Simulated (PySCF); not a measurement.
## Two structures, one formula

The two ends of one reaction step of C2H3Cl2F, closed shell (PBE0-D4/def2-TZVP).

A:

```
8
angstrom
F 0.7289 -0.7357 -1.4176
C 0.5367 0.2229 -0.4787
Cl -0.0999 1.6819 -1.2525
H 1.5097 0.4944 -0.0611
C -0.3602 -0.2826 0.6226
Cl -1.9682 -0.7437 0.0591
H -0.4693 0.4885 1.3837
H 0.1043 -1.1663 1.0620
```

B:

```xyz
8
angstrom
F 1.3818 -1.8222 -0.9330
C 0.0438 0.9161 -0.0985
Cl -0.7850 1.5433 -1.4464
H 1.0590 1.2731 0.0213
C -0.4754 0.0677 0.7844
Cl -2.0611 -0.5477 0.7248
H 0.1154 -0.2701 1.6266
H 0.7768 -1.1698 -0.6695
```

PySCF 2.14 with density fitting (its default auxiliary sets; JK sets also for MP2 and CCSD(T)); basis: def2-TZVPP; cores frozen in the correlated methods. B3LYP uses VWN-RPA correlation.

Problem. Which structure is lower at CCSD(T), and by how much? (An estimate is asked for; the value comes from the calculation.)

Solution. By the calculation: A, by 48.5 kJ/mol (electronic energy, against the other). By their contacts, A is C₂H₃Cl₂F (FC(Cl)CCl) and B is a complex of C₂H₂Cl₂ (ClC=CCl) + HF.

All methods give the same order:

| method | E(B) − E(A) (kJ/mol) |
| --- | --- |
| SPW92 | 68.4 |
| PBE-D4 | 46.0 |
| r2SCAN-D4 | 56.6 |
| PBE0-D4 | 58.6 |
| B3LYP-D4 | 46.2 |
| BHLYP-D4 | 61.9 |
| wB97M-V | 60.0 |
| HF | 67.4 |
| MP2 | 42.8 |
| CCSD | 53.2 |
| CCSD(T) | 48.5 |

T1 diagnostic: at most 0.011.

For scale, one of the runs: CCSD(T)/def2-TZVPP, 219 basis functions, launched by `OMP_NUM_THREADS=4 python run.py`. The run took 13 min on 4 CPU threads of an Arm Neoverse V2 (shared host), with 4 GiB of host memory at its peak.
